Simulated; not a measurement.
The input, for the program:

```yaml
crystal:
  periodic: [false, false, false]
  atoms:
    - {symbol: Ga, position_ang: [0.000000, -0.009194, 0.000000]}
    - {symbol: H, position_ang: [0.000000, 0.318003, -1.559403]}
    - {symbol: H, position_ang: [0.000000, 0.318003, 1.559403]}
basis:
  gaussian: {orbitals: def2-SVP}
magnetization: {spin_polarized: false, initial_magnetization: 1}
correlation: {method: sc_nevpt2, electrons: outside_noble_gas, active_space: {window: {electrons: 3, orbitals: 3}, states: [{multiplicity: 2, weights: [1, 1]}], root: 2}}
```

```sh
$ dft run in.yaml --threads 1 --pin off --events-out ev --progress --plain --max-ram 2393MiB
```

(1) What does the program do with this input?

Results:

(1) Refused. The input was made wrong on purpose (root beyond the states), so the run isn't a sound calculation of what was asked.
```
Error: the active space averages no state 2, counted from zero
```

Cost: the run behind this (3 atoms in its input) lasted 0.03 s of wall time on one thread of Arm Neoverse V2. The host was shared, and the program was a development build.
